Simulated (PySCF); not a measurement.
# BH3Cl− (SMILES [H][B-]([H])([H])Cl) at CCSDT(Q)/STO-6G

What is the energy change on altering one bond length of BH3Cl− at CCSDT(Q)/STO-6G? The job is set up through a Python script.

The results are computed with PySCF 2.14.0.

10 further runs of the same task are left out: 1 that didn't finish, 9 set aside as unsound or not needed.

### Step 1. The system as given

The species is BH3Cl− (5 atoms), meant as a singlet with charge -1. As SMILES, `[H][B-]([H])([H])Cl`. Geometry: relaxed at GFN2-xTB.

Bond lengths: B1–Cl2 1.875 Å, B1–H3 1.207 Å, B1–H4 1.208 Å, B1–H5 1.207 Å. Angles: Cl2–B1–H3 106.7°, Cl2–B1–H4 106.7°, Cl2–B1–H5 106.7°, H3–B1–H4 112.1°, H3–B1–H5 112.2°, H4–B1–H5 112.1°.

### Step 2. A single-point energy at CCSDT(Q)/STO-6G

Input file job.py:

```python
# [BClH3]-
from pyscf import gto, cc

system = gto.M(
    atom=[
    ('B', (-0.001280, 0.001630, -0.167010)),
    ('Cl', (0.013600, -0.021140, 1.707330)),
    ('H', (1.152300, 0.011380, -0.522240)),
    ('H', (-0.586640, 1.005700, -0.497000)),
    ('H', (-0.577980, -0.997580, -0.521080)),
],
    basis='sto-6g',
    max_memory=1860,
    verbose=4,
    charge=-1,
)

mf = system.RHF()
mf.conv_tol = 1e-10
mf.kernel()
if not mf.converged:
    mf = mf.newton().run(mf.mo_coeff, mf.mo_occ)

mycc = cc.CCSDT(mf, frozen=6)
mycc.kernel()
e_bracket, e_q = mycc.ccsdt_q()
etot = mycc.e_tot + e_q
print('Final energy', etot)
```

Run with:

```sh
$ OMP_NUM_THREADS=1 python job.py
```

Log:

```text
PySCF version 2.14.0

[INPUT] num. atoms = 5
[INPUT] num. electrons = 26
[INPUT] charge = -1
[INPUT] spin (= nelec alpha-beta = 2S) = 0
[INPUT] symmetry False subgroup None
[INPUT] Mole.unit = angstrom
[INPUT] Symbol           X                Y                Z      unit          X                Y                Z       unit  Magmom
[INPUT]  1 B     -0.001280000000   0.001630000000  -0.167010000000 AA   -0.002418849439   0.003080253583  -0.315603160064 Bohr   0.0
[INPUT]  2 Cl     0.013600000000  -0.021140000000   1.707330000000 AA    0.025700275294  -0.039948810273   3.226386104254 Bohr   0.0
[INPUT]  3 H      1.152300000000   0.011380000000  -0.522240000000 AA    2.177531413336   0.021505083298  -0.986890571293 Bohr   0.0
[INPUT]  4 H     -0.586640000000   1.005700000000  -0.497000000000 AA   -1.108588933715   1.900497563475  -0.939193883909 Bohr   0.0
[INPUT]  5 H     -0.577980000000  -0.997580000000  -0.521080000000 AA   -1.092223905476  -1.885152987344  -0.984698488988 Bohr   0.0

nuclear repulsion = 42.1397214579777
number of shells = 11
number of NR pGTOs = 102
number of NR cGTOs = 17
basis = sto-6g
ecp = {}

******** <class 'pyscf.scf.hf.RHF'> ********
method = RHF
initial guess = minao
damping factor = 0
level_shift factor = 0
DIIS = <class 'pyscf.scf.diis.CDIIS'>
diis_start_cycle = 1
diis_space = 8
diis_damp = 0
SCF conv_tol = 1e-10
SCF conv_tol_grad = None
SCF max_cycles = 50
direct_scf = True
direct_scf_tol = 1e-13
Set gradient conv threshold to 1e-05
Initial guess from minao.
init E= -483.939271660958
  HOMO = -0.314165120376403  LUMO = 0.328337484353642  gap/eV = 17.48339
cycle= 1 E= -484.307384136233  delta_E= -0.368  |g|= 0.176  |ddm|= 2.17
  HOMO = -0.0627902983226601  LUMO = 0.766503409959222  gap/eV = 22.56623
cycle= 2 E= -484.323264662718  delta_E= -0.0159  |g|= 0.0441  |ddm|= 0.329
  HOMO = -0.0800400260477467  LUMO = 0.769131347480327  gap/eV = 23.10713
cycle= 3 E= -484.324331392235  delta_E= -0.00107  |g|= 0.0024  |ddm|= 0.103
  HOMO = -0.0801876311735765  LUMO = 0.766915139341859  gap/eV = 23.05084
cycle= 4 E= -484.324334863536  delta_E= -3.47e-06  |g|= 0.000369  |ddm|= 0.00576
  HOMO = -0.0801557548353315  LUMO = 0.767187541740362  gap/eV = 23.05739
cycle= 5 E= -484.324334938392  delta_E= -7.49e-08  |g|= 3.5e-05  |ddm|= 0.000897
  HOMO = -0.0801643436776704  LUMO = 0.767169971042424  gap/eV = 23.05714
cycle= 6 E= -484.324334938997  delta_E= -6.05e-10  |g|= 4.2e-06  |ddm|= 7.76e-05
  HOMO = -0.0801659716151098  LUMO = 0.76716874861292  gap/eV = 23.05715
cycle= 7 E= -484.324334939008  delta_E= -1.03e-11  |g|= 3.23e-07  |ddm|= 9.91e-06
  HOMO = -0.0801661125658231  LUMO = 0.767168735829763  gap/eV = 23.05716
Extra cycle  E= -484.324334939008  delta_E=    0  |g|= 8.22e-08  |ddm|= 5.74e-07
converged SCF energy = -484.324334939008

******** <class 'pyscf.cc.rccsdt.RCCSDT'> ********
RCCSDT nocc = 7, nmo = 11
Allocating only the i<=j<=k part of the T3 amplitude in memory
frozen orbitals 6
max_cycle = 50
conv_tol = 1e-07
conv_tol_normt = 1e-06
diis with the T3 amplitude
diis_space = 6
diis_start_cycle = 0
diis_start_energy_diff = 1e+09
einsum_backend: numpy
_make_eris_incore_RCCSDT
blksize  7    blksize_oovv  4    blksize_oooo  4    blksize_vvvv  1

WARN: A large `blksize` is being used, which may cause large memory consumption
      for storing contraction intermediates. If memory is sufficient, consider using
      `pyscf.cc.rccsdt_highm.RCCSDT` instead.

Approximate memory usage estimate
    T3 memory                42.0 KB
    R3 memory                42.0 KB
    Symmetrized T3 memory    28.0 KB
    ERIs memory               114 KB
    T1-ERIs memory            114 KB
    Intermediates memory      114 KB
    Block workspace          88.0 KB
    T3 einsum buffer         88.0 KB
Total estimated memory        631 KB
Init t2, MP2 energy = -484.369472776657  E_corr(MP2) -0.045137837650
Init E_corr(RCCSDT) = -0.0451378376496464
cycle =  1  E_corr(RCCSDT) = -0.057009702866  dE = -1.187186521640e-02  norm(d tamps) = 4.18764662e-02
cycle =  2  E_corr(RCCSDT) = -0.061290788744  dE = -4.281085877905e-03  norm(d tamps) = 1.54478567e-02
cycle =  3  E_corr(RCCSDT) = -0.063695541508  dE = -2.404752763583e-03  norm(d tamps) = 6.03603483e-03
cycle =  4  E_corr(RCCSDT) = -0.063791520941  dE = -9.597943394475e-05  norm(d tamps) = 7.65225407e-04
cycle =  5  E_corr(RCCSDT) = -0.063787045331  dE =  4.475610119584e-06  norm(d tamps) = 3.03327454e-04
cycle =  6  E_corr(RCCSDT) = -0.063786052273  dE =  9.930587947793e-07  norm(d tamps) = 4.66559185e-05
cycle =  7  E_corr(RCCSDT) = -0.063785930123  dE =  1.221492622605e-07  norm(d tamps) = 1.30276240e-05
cycle =  8  E_corr(RCCSDT) = -0.063785965911  dE = -3.578768366375e-08  norm(d tamps) = 2.79767501e-06
cycle =  9  E_corr(RCCSDT) = -0.063785972781  dE = -6.870453178598e-09  norm(d tamps) = 9.17905138e-07
RCCSDT converged
E(RCCSDT) = -484.3881209117892   E_corr = -0.06378597278144013
E_corr(same-spin) = -0.00173815872814645
E_corr(oppo-spin) = -0.0620478140532937
_make_eris_incore_RCCSDT
[Q] correction =  3.945629285025e-05    (Q) correction =  3.096159828827e-05
Final energy -484.38808995019093
```

Run time: 1.7 s. Hardware: 1 thread of Arm Neoverse V1, shared host; peak memory 0.12 GiB.

### Step 3. The distorted shape, same level

Input file input.py:

```python
from pyscf import gto, cc

mol = gto.Mole()
mol.atom = '''
B      0.701155    -1.203259     0.228980
Cl     0.716035    -1.226029     2.103320
H      1.854735    -1.193509    -0.126250
H     -0.586640     1.005700    -0.497000
H      0.124455    -2.202469    -0.125090
'''
mol.charge = -1
mol.verbose = 4
mol.basis = 'sto-6g'
mol.max_memory = 1860
mol.build()

mf = mol.RHF()
mf.conv_tol = 1e-10
mf.kernel()
if not mf.converged:
    mf = mf.newton().run(mf.mo_coeff, mf.mo_occ)

mycc = cc.CCSDT(mf, frozen=6)
mycc.kernel()
e_bracket, e_q = mycc.ccsdt_q()
e_final = mycc.e_tot + e_q
print('E(%s) = %.9f' % ('CCSDT(Q)', e_final))
```

Run with:

```sh
$ OMP_NUM_THREADS=1 python input.py
```

Log:

```text
PySCF version 2.14.0

[INPUT] num. atoms = 5
[INPUT] num. electrons = 26
[INPUT] charge = -1
[INPUT] spin (= nelec alpha-beta = 2S) = 0
[INPUT] symmetry False subgroup None
[INPUT] Mole.unit = angstrom
[INPUT] Symbol           X                Y                Z      unit          X                Y                Z       unit  Magmom
[INPUT]  1 B      0.701155000000  -1.203259000000   0.228980000000 AA    1.324990920869  -2.273829966918   0.432709488003 Bohr   0.0
[INPUT]  2 Cl     0.716035000000  -1.226029000000   2.103320000000 AA    1.353110045603  -2.316859030774   3.974698752320 Bohr   0.0
[INPUT]  3 H      1.854735000000  -1.193509000000  -0.126250000000 AA    3.504941183645  -2.255405137204  -0.238577923226 Bohr   0.0
[INPUT]  4 H     -0.586640000000   1.005700000000  -0.497000000000 AA   -1.108588933715   1.900497563475  -0.939193883909 Bohr   0.0
[INPUT]  5 H      0.124455000000  -2.202469000000  -0.125090000000 AA    0.235185864833  -4.162063207845  -0.236385840922 Bohr   0.0

nuclear repulsion = 39.5992955940203
number of shells = 11
number of NR pGTOs = 102
number of NR cGTOs = 17
basis = sto-6g
ecp = {}

******** <class 'pyscf.scf.hf.RHF'> ********
method = RHF
initial guess = minao
damping factor = 0
level_shift factor = 0
DIIS = <class 'pyscf.scf.diis.CDIIS'>
diis_start_cycle = 1
diis_space = 8
diis_damp = 0
SCF conv_tol = 1e-10
SCF conv_tol_grad = None
SCF max_cycles = 50
direct_scf = True
direct_scf_tol = 1e-13
Set gradient conv threshold to 1e-05
Initial guess from minao.
init E= -483.606511277166
  HOMO = -0.139889802801064  LUMO = 0.0707195918416218  gap/eV = 5.73097
cycle= 1 E= -483.983001162716  delta_E= -0.376  |g|= 0.28  |ddm|= 2.24
  HOMO = 0.131009949758896  LUMO = 0.373899514318256  gap/eV = 6.60936
cycle= 2 E= -484.030920247759  delta_E= -0.0479  |g|= 0.191  |ddm|= 1.05
  HOMO = 0.0892238078988012  LUMO = 0.420141382581511  gap/eV = 9.00473
cycle= 3 E= -484.049460426931  delta_E= -0.0185  |g|= 0.0322  |ddm|= 0.391
  HOMO = 0.0781143254174474  LUMO = 0.426840827025757  gap/eV = 9.48933
cycle= 4 E= -484.050267044794  delta_E= -0.000807  |g|= 0.00382  |ddm|= 0.0819
  HOMO = 0.0806005429306154  LUMO = 0.423798108536876  gap/eV = 9.33888
cycle= 5 E= -484.050279790003  delta_E= -1.27e-05  |g|= 0.00115  |ddm|= 0.00944
  HOMO = 0.0810164528679406  LUMO = 0.424257817094291  gap/eV = 9.34007
cycle= 6 E= -484.050281003976  delta_E= -1.21e-06  |g|= 0.000187  |ddm|= 0.00337
  HOMO = 0.0809359257316477  LUMO = 0.424260123996906  gap/eV = 9.34233
cycle= 7 E= -484.050281043343  delta_E= -3.94e-08  |g|= 1.33e-05  |ddm|= 0.000705
  HOMO = 0.0809432224163908  LUMO = 0.424254677597573  gap/eV = 9.34198
cycle= 8 E= -484.050281043517  delta_E= -1.74e-10  |g|= 3.33e-06  |ddm|= 4.19e-05
  HOMO = 0.0809445823784836  LUMO = 0.424255175275137  gap/eV = 9.34196
cycle= 9 E= -484.050281043529  delta_E= -1.17e-11  |g|= 6.26e-07  |ddm|= 1.3e-05
  HOMO = 0.0809441298191589  LUMO = 0.424255253150095  gap/eV = 9.34197
Extra cycle  E= -484.05028104353  delta_E= -1.14e-12  |g|= 2.6e-07  |ddm|= 1.5e-06
converged SCF energy = -484.05028104353

******** <class 'pyscf.cc.rccsdt.RCCSDT'> ********
RCCSDT nocc = 7, nmo = 11
Allocating only the i<=j<=k part of the T3 amplitude in memory
frozen orbitals 6
max_cycle = 50
conv_tol = 1e-07
conv_tol_normt = 1e-06
diis with the T3 amplitude
diis_space = 6
diis_start_cycle = 0
diis_start_energy_diff = 1e+09
einsum_backend: numpy
_make_eris_incore_RCCSDT
blksize  7    blksize_oovv  4    blksize_oooo  4    blksize_vvvv  1

WARN: A large `blksize` is being used, which may cause large memory consumption
      for storing contraction intermediates. If memory is sufficient, consider using
      `pyscf.cc.rccsdt_highm.RCCSDT` instead.

Approximate memory usage estimate
    T3 memory                42.0 KB
    R3 memory                42.0 KB
    Symmetrized T3 memory    28.0 KB
    ERIs memory               114 KB
    T1-ERIs memory            114 KB
    Intermediates memory      114 KB
    Block workspace          88.0 KB
    T3 einsum buffer         88.0 KB
Total estimated memory        631 KB
Init t2, MP2 energy = -484.139460420627  E_corr(MP2) -0.089179377097
Init E_corr(RCCSDT) = -0.0891793770972549
cycle =  1  E_corr(RCCSDT) = -0.101102506352  dE = -1.192312925478e-02  norm(d tamps) = 1.68835222e-01
cycle =  2  E_corr(RCCSDT) = -0.128542740904  dE = -2.744023455183e-02  norm(d tamps) = 1.30940126e-01
cycle =  3  E_corr(RCCSDT) = -0.128333689065  dE =  2.090518388096e-04  norm(d tamps) = 7.78455152e-02
cycle =  4  E_corr(RCCSDT) = -0.146563110240  dE = -1.822942117534e-02  norm(d tamps) = 5.68339901e-02
cycle =  5  E_corr(RCCSDT) = -0.144463802741  dE =  2.099307499352e-03  norm(d tamps) = 9.60944802e-03
cycle =  6  E_corr(RCCSDT) = -0.144754380250  dE = -2.905775088656e-04  norm(d tamps) = 4.34380373e-03
cycle =  7  E_corr(RCCSDT) = -0.144985764028  dE = -2.313837780795e-04  norm(d tamps) = 1.47276769e-03
cycle =  8  E_corr(RCCSDT) = -0.144911707135  dE =  7.405689291465e-05  norm(d tamps) = 4.75988087e-04
cycle =  9  E_corr(RCCSDT) = -0.144927865434  dE = -1.615829868809e-05  norm(d tamps) = 8.58552251e-05
cycle = 10  E_corr(RCCSDT) = -0.144928070989  dE = -2.055554477187e-07  norm(d tamps) = 1.94810994e-05
cycle = 11  E_corr(RCCSDT) = -0.144928615852  dE = -5.448630441551e-07  norm(d tamps) = 6.11695338e-06
cycle = 12  E_corr(RCCSDT) = -0.144928761353  dE = -1.455007259399e-07  norm(d tamps) = 2.61878281e-06
cycle = 13  E_corr(RCCSDT) = -0.144928764993  dE = -3.639809620370e-09  norm(d tamps) = 8.96343346e-07
RCCSDT converged
E(RCCSDT) = -484.1952098085227   E_corr = -0.1449287649927902
E_corr(same-spin) = -0.00304767092946989
E_corr(oppo-spin) = -0.14188109406332
_make_eris_incore_RCCSDT
[Q] correction =  1.145195898228e-03    (Q) correction =  9.288791804190e-04
E(CCSDT(Q)) = -484.194280929
```

Run time: 1.9 s. Hardware: 1 thread of Arm Neoverse V1, shared host; peak memory 0.12 GiB.

### Step 4. Results

Level: CCSDT(Q)/STO-6G, 6 core orbitals frozen.

| quantity | value |
| --- | --- |
| first shape: total energy | -484.38809 Eh |
| first shape: HOMO energy (Hartree–Fock orbitals) | -2.18 eV |
| first shape: LUMO energy (Hartree–Fock orbitals) | 20.88 eV |
| first shape: HOMO–LUMO gap (to an unbound level, set by the basis) | 23.06 eV |
| first shape: correlation energy (6 core orbitals frozen) | -63.8 mEh |
| first shape: T1 diagnostic | 0.005 |
| distorted shape: total energy | -484.19428 Eh |
| distorted shape: HOMO energy (Hartree–Fock orbitals) | 2.20 eV |
| distorted shape: LUMO energy (Hartree–Fock orbitals) | 11.54 eV |
| distorted shape: HOMO–LUMO gap (to an unbound level, set by the basis) | 9.34 eV |
| distorted shape: correlation energy (6 core orbitals frozen) | -144.0 mEh |
| distorted shape: T1 diagnostic | 0.070 |
| energy change with the B1–H4 bond stretched from 1.208 to 2.658 Å | 5.274 eV |

In words: With the B1–H4 bond stretched from 1.208 to 2.658 Å the energy rises by 5.27 eV (509 kJ/mol). The first shape isn't relaxed at this level, so the change isn't measured from a minimum. The minimal basis adds a large error of its own. The T1 diagnostic (distorted shape) of 0.070 is above the customary mark for such species, so a single reference may not serve. The HOMO (distorted shape) lies at positive energy, 2.20 eV: the electron is unbound at this level or held by a compact basis; values depend on the basis.
